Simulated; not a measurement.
Input file:

```yaml
crystal:
  periodic: [false, false, false]
  atoms:
    - {symbol: Ge, position_ang: [0.000000, 0.000840, 1.845787]}
    - {symbol: Al, position_ang: [0.000000, 0.001179, -4.821213]}
    - {symbol: H, position_ang: [0.000000, 1.408966, 2.470721]}
    - {symbol: H, position_ang: [1.232737, -0.738810, 2.406858]}
    - {symbol: H, position_ang: [-1.232737, -0.738810, 2.406858]}
    - {symbol: H, position_ang: [0.000000, 1.358329, -5.645242]}
    - {symbol: H, position_ang: [0.000000, -1.381760, -5.601971]}
basis:
  gaussian: {orbitals: cc-pVDZ}
magnetization: {spin_polarized: true, initial_magnetization: 0}
hamiltonian: {xc: {name: B3LYP}}
```

```sh
$ dft run in.yaml --threads 1 --pin off --events-out ev --progress --plain --max-ram 2393MiB
```

The program prints:

```
721 factors; integrals over basis functions are off by at most 1.1e-3 eV
mean field evaluation 1: about -63187.5149 eV, gradient 1.4e1 eV
mean field evaluation 2: about -63115.5367 eV, gradient 4.3e1 eV
mean field evaluation 4: about -63188.6909 eV, gradient 1.1e1 eV
mean field evaluation 8: about -63190.2279 eV, gradient 1.1e1 eV
mean field evaluation 16: about -63193.1438 eV, gradient 1.4e-3 eV
mean field evaluation 32: about -63186.3378 eV, gradient 1.4e1 eV
mean field -63194.15042304 eV, -2322.3421935132 hartree, gradient 7.5e-5 eV, S^2 0.999659; 2 other end points of the search recorded, 0 dependent functions left out
reference -63194.15076402 eV, -2322.3422060439 hartree; 25, 25 occupied and 45, 45 virtual orbitals, 721 factors
Total energy: -63194.15076402 eV, -2322.3422060439 hartree
```

Ran on 1 thread of AMD EPYC 9R45, shared host: 2.4 s wall, 0.29 GiB peak host memory.
